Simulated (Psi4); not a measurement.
**C2H2N (SMILES [CH2]C#N) at UMP2/cc-pCVQZ (density fitting, density fitting for correlation, sweep point 7)**

Aim: the vertical ionisation energy of C2H2N at UMP2/cc-pCVQZ (density fitting, density fitting for correlation, sweep point 7), from 2 runs. The job is set up through a Python script.

Program for the calculation: Psi4 1.11.

**1. The structure to begin with**

C2H2N has 5 atoms, charge 0, and is taken as a doublet. As SMILES, `[CH2]C#N`. The shape is that of a PBE0-D4/def2-TZVP optimisation.

Bond lengths: C1–C2 1.376 Å, C2–N3 1.165 Å, C1–H4 1.081 Å, C1–H5 1.081 Å. Angles: C1–C2–N3 180.0°, C2–C1–H4 120.0°, C2–C1–H5 120.0°, H4–C1–H5 119.9°.

**2. The energy at UMP2/cc-pCVQZ (density fitting, density fitting for correlation, sweep point 7)**

calc.py

```python
import psi4

psi4.set_memory('1600 MB')
psi4.set_num_threads(1)
psi4.set_output_file('run.log', False)

m = psi4.geometry("""
0 2
C     -0.57428777     0.64628633    -0.59979907
C      0.86568354    -0.99021649     0.81844038
N      2.08436792    -2.37519677     2.01879442
H     -2.18660210    -0.05121158    -1.64330584
H     -0.09486425     2.63106568    -0.67198661
units bohr
symmetry c1
""")

psi4.set_options(dict(reference='uhf', puream=True, scf_type='df', num_frozen_docc=0, maxiter=150))

e, wfn = psi4.energy('mp2/cc-pCVQZ', return_wfn=True)
print('E =', round(e, 9))
```

The run is started by

```console
python calc.py
```

run.log:

```text
[...]
  Running in c1 symmetry.
[...]
  Nuclear repulsion =   53.104677035516858
[...]
  Multiplicity = 2
[...]
  Nalpha       = 11
  Nbeta        = 10
[...]
    Number of basis functions: 312
[...]
   @DF-UHF iter   1:  -131.27238008866576   -1.02884e+00   1.16967e-03 DIIS/ADIIS
[...]
   @DF-UHF iter  17:  -131.36114255222526   -1.85310e-11   4.05749e-09 DIIS
[...]
   @S^2 Observed:                9.330028045E-01
[...]
    Orbital Energies [Eh]
    ---------------------
    Alpha Occupied:
       1A    -15.595735     2A    -11.300893     3A    -11.270918
       4A     -1.253383     5A     -1.056438     6A     -0.719077
       7A     -0.656916     8A     -0.591726     9A     -0.566318
      10A     -0.492529    11A     -0.424103
    Alpha Virtual:
      12A      0.109288    13A      0.144400    14A      0.189021
      15A      0.189672    16A      0.228204    17A      0.250005
      18A      0.292786    19A      0.336005    20A      0.343406
      21A      0.374034    22A      0.408797    23A      0.449178
      24A      0.454080    25A      0.486697    26A      0.520513
[...]
  @DF-UHF Final Energy:  -131.36114255222526
   => Energetics <=
    Nuclear Repulsion Energy =             53.1046770355168576
    One-Electron Energy =                -281.8073187509780269
    Two-Electron Energy =                  97.3414991632359090
    Total Energy =                       -131.3611425522252603
  UHF NO Occupations:
  HONO-2 :    9  A 1.9754650
  HONO-1 :   10  A 1.9381597
[...]
 Multipole Moments:
 ------------------------------------------------------------------------------------
     Multipole            Electronic (a.u.)      Nuclear  (a.u.)        Total (a.u.)
 ------------------------------------------------------------------------------------
 L = 1.  Multiply by 2.5417464519 to convert [e a0] to [Debye]
 Dipole X            :          1.0976878           -1.8871716           -0.7894837
 Dipole Y            :         -1.2474033            2.1446184            0.8972151
 Dipole Z            :          1.0810860           -1.8586655           -0.7775795
 Magnitude           :                                                    1.4258013
[...]
```

Standard output:

```text
E = -132.005448925
```

Run time: 7.2 s. Hardware: 1 thread of Intel Xeon Platinum 8488C (Sapphire Rapids), shared host; peak memory 0.66 GiB.

**3. The singlet cation**

c2h2n.py

```python
import psi4

psi4.set_memory(1600000000)
psi4.set_num_threads(1)
psi4.core.set_output_file('c2h2n.out', False)

mol = psi4.geometry("""
1 1
C     -0.57428777     0.64628633    -0.59979907
C      0.86568354    -0.99021649     0.81844038
N      2.08436792    -2.37519677     2.01879442
H     -2.18660210    -0.05121158    -1.64330584
H     -0.09486425     2.63106568    -0.67198661
units au
symmetry c1
""")

psi4.set_options({
    'puream': True,
    'scf_type': 'df',
    'num_frozen_docc': 0,
})

e, wfn = psi4.energy("mp2/cc-pCVQZ", molecule=mol, return_wfn=True)
print('E =', round(e, 9))
```

The run is started by

```console
python c2h2n.py
```

c2h2n.out:

```text
[...]
  Running in c1 symmetry.
[...]
  Nuclear repulsion =   53.104677035516858
[...]
  Multiplicity = 1
[...]
  Nalpha       = 10
  Nbeta        = 10
[...]
    Number of basis functions: 312
[...]
   @DF-RHF iter   1:  -130.90995366113890   -6.66413e-01   1.12310e-03 DIIS/ADIIS
[...]
   @DF-RHF iter  12:  -130.99426629996685   -6.30962e-11   5.10954e-09 DIIS
[...]
    Orbital Energies [Eh]
    ---------------------
    Doubly Occupied:
       1A    -15.916907     2A    -11.682471     3A    -11.566225
       4A     -1.525589     5A     -1.342347     6A     -1.038392
       7A     -0.976932     8A     -0.861335     9A     -0.769234
      10A     -0.764298
[...]
  @DF-RHF Final Energy:  -130.99426629996685
   => Energetics <=
    Nuclear Repulsion Energy =             53.1046770355168576
    One-Electron Energy =                -275.3104255692790048
    Two-Electron Energy =                  91.2114822337952944
    Total Energy =                       -130.9942662999668528
[...]
 Multipole Moments:
 ------------------------------------------------------------------------------------
     Multipole            Electronic (a.u.)      Nuclear  (a.u.)        Total (a.u.)
 ------------------------------------------------------------------------------------
 L = 1.  Multiply by 2.5417464519 to convert [e a0] to [Debye]
 Dipole X            :          0.5962643           -1.8871716           -1.2909073
 Dipole Y            :         -0.6775883            2.1446184            1.4670300
 Dipole Z            :          0.5872298           -1.8586655           -1.2714357
 Magnitude           :                                                    2.3313445
[...]
```

The script printed:

```text
E = -131.640428382
```

It took 5.1 s on 1 thread of Intel Xeon Platinum 8488C (Sapphire Rapids), shared host; peak memory 0.65 GiB.

**4. Summary of results**

Level: UMP2/cc-pCVQZ (density fitting, density fitting for correlation, sweep point 7).

| quantity | value |
| --- | --- |
| doublet C2H2N: total energy | -132.00545 Eh |
| doublet C2H2N: HOMO energy (Hartree–Fock orbitals) (highest over α and β) | -11.54 eV |
| doublet C2H2N: LUMO energy (Hartree–Fock orbitals) (lowest over α and β) | 1.34 eV |
| doublet C2H2N: correlation energy | -644.3 mEh |
| doublet C2H2N: ⟨S²⟩ of the reference determinant | 0.933 |
| singlet cation: total energy | -131.64043 Eh |
| singlet cation: HOMO energy (Hartree–Fock orbitals) | -20.80 eV |
| singlet cation: LUMO energy (Hartree–Fock orbitals) | -8.46 eV |
| singlet cation: HOMO–LUMO gap (Hartree–Fock orbitals) | 12.33 eV |
| singlet cation: correlation energy | -646.2 mEh |
| vertical ionisation energy (to the singlet cation) | 9.933 eV |

What this shows: The vertical ionisation energy comes to 9.93 eV (229 kcal/mol). Only the singlet of the ionised species was computed; a triplet could lie lower. ⟨S²⟩ (doublet C2H2N) is 0.93 where a pure doublet has 0.75: the reference is spin-contaminated.
